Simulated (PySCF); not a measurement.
PySCF input:

```python
from pyscf import gto, scf, mp, cc as ccmod

mol = gto.M(
    atom='''
    C     0.04738605   -0.73399474   -0.76077700
    S    -0.05175946   -0.05642156    0.82248580
    C    -0.02223317    0.71256593   -0.86933753
    H     0.77601324   -1.44171845   -1.12765131
    H     0.86305124    1.29896650   -1.09971049
    H    -0.96183053    1.17406972   -1.15172393
    ''',
    basis='cc-pvdz',
    charge=0,
    spin=1,
    verbose=4,
)

mf = scf.UHF(mol)
mf.conv_tol = 1e-10
mf.max_cycle = 100
mf.kernel()
mo, _, stable, _ = mf.stability(return_status=True)
if not stable:
    mf.kernel(mf.make_rdm1(mo, mf.mo_occ))
mp2 = mp.MP2(mf, frozen=7).run()
cc = ccmod.CCSD(mf, frozen=7)
cc.max_cycle = 100
cc.kernel()
et = cc.ccsd_t()
print(f'E(CCSD(T)) = {cc.e_tot + et:.9f}')
```

What final total energy does it print?

-475.36659 Eh (CCSD(T)/cc-pVDZ).

It need not be the lowest isomer of its formula.
